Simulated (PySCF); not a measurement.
# One shape, several levels: CH2O2 (formic acid)

Wanted: a comparison of 5 runs (HF/STO-3G, B3LYP/6-31G*, PBE0/def2-SVP, MP2/def2-SVP, CCSD(T)/def2-TZVP) of CH2O2 (formic acid). The job is set up through a Python script.

The results are computed with PySCF 2.14.0.

### 1 The molecule

The species is CH2O2 (5 atoms), meant as a singlet with charge 0. SMILES: `O=CO`. The shape is that of a PBE0-D4/def2-TZVP optimisation. This is one conformer, not always the lowest.

Bond lengths: O1–C2 1.194 Å, C2–O3 1.335 Å, C2–H4 1.099 Å, O3–H5 0.969 Å. Angles: O1–C2–O3 125.1°, O1–C2–H4 125.1°, O3–C2–H4 109.8°, C2–O3–H5 107.3°.

### 2 Energy and forces at HF/STO-3G (run 1)

Input file input.py:

```python
import pyscf.grad
from pyscf import gto, scf

system = gto.M(
    atom='''
O     -0.387130    -0.425720     1.205310
C     -0.230880    -0.347230     0.024010
O      0.456980     0.613310    -0.598030
H     -0.631770    -1.055030    -0.715060
H      0.792790     1.214660     0.083770
''',
    max_memory=1860,
    verbose=4,
    basis='sto-3g',
)

hf = scf.RHF(system)
hf.conv_tol = 1e-10
hf.kernel()
if not hf.converged:
    hf = hf.newton().run(hf.mo_coeff, hf.mo_occ)

energy = hf.e_tot
print('E = %.10f Eh' % energy)
grad = hf.Gradients().kernel()
dip = hf.dip_moment()
pop, q = hf.mulliken_pop()
```

Launch:

```sh
$ OMP_NUM_THREADS=1 python input.py
```

The log of the run:

```text
PySCF version 2.14.0

[... 59 lines left out ...]
converged SCF energy = -186.213770982029
[... 12 lines left out ...]
Dipole moment(X, Y, Z, Debye):  0.37538,  0.49839, -0.53202
[... 23 lines left out ...]
charge of    4H =      0.22295
```

Wall time 0.7 s (1 thread of Arm Neoverse V2, shared host); peak memory 0.12 GiB.

### 3 Energy and forces at B3LYP/6-31G(d) (Cartesian functions) (run 2)

Input file geometry.xyz:

```xyz
5
CH2O2
O     -0.387130    -0.425720     1.205310
C     -0.230880    -0.347230     0.024010
O      0.456980     0.613310    -0.598030
H     -0.631770    -1.055030    -0.715060
H      0.792790     1.214660     0.083770
```

Input file calc.py:

```python
from pyscf import gto, dft

mol = gto.Mole()
mol.atom = 'geometry.xyz'
mol.verbose = 4
mol.max_memory = 1860
mol.basis = '6-31g*'
mol.cart = True
mol.charge = 0
mol.build()

calc0 = dft.RKS(mol, xc='b3lyp')
calc0.conv_tol = 1e-10
calc0.grids.level = 5
calc0.kernel()
if not calc0.converged:
    calc0 = calc0.newton().run(calc0.mo_coeff, calc0.mo_occ)

e_final = calc0.e_tot
print('Final energy', e_final)
grad = calc0.nuc_grad_method().kernel()
dip = calc0.dip_moment()
pop, q = calc0.mulliken_pop()
```

Launch:

```sh
$ OMP_NUM_THREADS=1 python calc.py
```

The log of the run:

```text
PySCF version 2.14.0

[... 74 lines left out ...]
converged SCF energy = -189.755053680638
Final energy -189.75505368063793
[... 12 lines left out ...]
Dipole moment(X, Y, Z, Debye):  0.58315,  0.73844, -1.09276
[... 55 lines left out ...]
charge of    4H =      0.40926
```

It took 6.6 s on 1 thread of Arm Neoverse V2, shared host; peak memory 0.51 GiB.

Runs 3 to 4 aren't shown in full; the table further down has their settings and results.

### 4 A single-point energy at CCSD(T)/def2-TZVP (run 5)

Input file run.py:

```python
from pyscf import gto, cc

mol = gto.M(
    atom='''
O     -0.731570    -0.804494     2.277706
C     -0.436300    -0.656170     0.045372
O      0.863567     1.158988    -1.130113
H     -1.193872    -1.993718    -1.351268
H      1.498156     2.295375     0.158302
''',
    verbose=3,
    spin=0,
    unit='bohr',
    basis='def2-tzvp',
    max_memory=1860,
)

hf = mol.RHF()
hf.conv_tol = 1e-10
hf.kernel()
if not hf.converged:
    hf = hf.newton().run(hf.mo_coeff, hf.mo_occ)

mycc = cc.CCSD(hf, frozen=3)
mycc.kernel()
e_t = mycc.ccsd_t()
e_final = mycc.e_tot + e_t
print(f'total energy: {e_final:.8f} hartree')
hf.analyze()
```

Launch:

```sh
$ OMP_NUM_THREADS=1 python run.py
```

The log of the run:

```text
converged SCF energy = -188.849303168827
[... 18 lines left out ...]
MO #15  energy= 0.181604979191349  occ= 0
[... 17 lines left out ...]
MO #33  energy= 1.02478878623254   occ= 0
[... 17 lines left out ...]
MO #51  energy= 2.40988124668273   occ= 0
[... 17 lines left out ...]
MO #69  energy= 3.55665153155887   occ= 0
[... 17 lines left out ...]
MO #87  energy= 6.23584473718507   occ= 0
[... 17 lines left out ...]
MO #105 energy= 45.2232645166235   occ= 0
[... 6 lines left out ...]
Dipole moment(X, Y, Z, Debye):  0.53952,  0.61732, -1.50144
```

It took 45 s on 1 thread of Arm Neoverse V2, shared host; peak memory 0.76 GiB.

### 5 All runs side by side

```csv
run,level,Cartesian functions,integration grid,energy (Eh),dipole moment (D) of the reference,HOMO energy (eV),LUMO energy (eV),wall time
1,HF/STO-3G,no,–,-186.213771,0.82,-9.83,8.47,0.7 s
2,B3LYP/6-31G* (Cartesian functions),yes,5,-189.755054,1.44,-7.92,0.12,6.6 s
3,PBE0/def2-SVP,no,5,-189.415747,1.49,-8.33,0.22,6.6 s
4,MP2/def2-SVP,no,–,-189.116372,1.63,-12.84,4.72,1.6 s
5,CCSD(T)/def2-TZVP,no,–,-189.501269,1.71,-12.89,3.85,45 s
```

### 6 What came out

```
                                          quantity          value
                               run 5: total energy  -189.50127 Eh
       run 5: dipole moment (Hartree–Fock density)         1.71 D
        run 5: HOMO energy (Hartree–Fock orbitals)      -12.89 eV
        run 5: LUMO energy (Hartree–Fock orbitals)        3.85 eV
      run 5: HOMO–LUMO gap (Hartree–Fock orbitals)       16.74 eV
run 5: correlation energy (3 core orbitals frozen)     -652.0 mEh
                             run 5: (T) correction     -25.31 mEh
                              run 5: T1 diagnostic          0.016
```

In words: Over runs 1, 2, 3 the dipole moment (its size) runs from 0.82 D (HF/STO-3G) to 1.49 D (PBE0/def2-SVP). The two ends differ in method and basis. Over runs 1, 2, 3 the HOMO–LUMO gap runs from 8.04 eV (B3LYP/6-31G*) to 18.30 eV (HF/STO-3G). Totals of different functionals can't be ranked against each other. In run 1 the basis is minimal, so the values are rough. All runs together took 60 s, the longest 45 s.
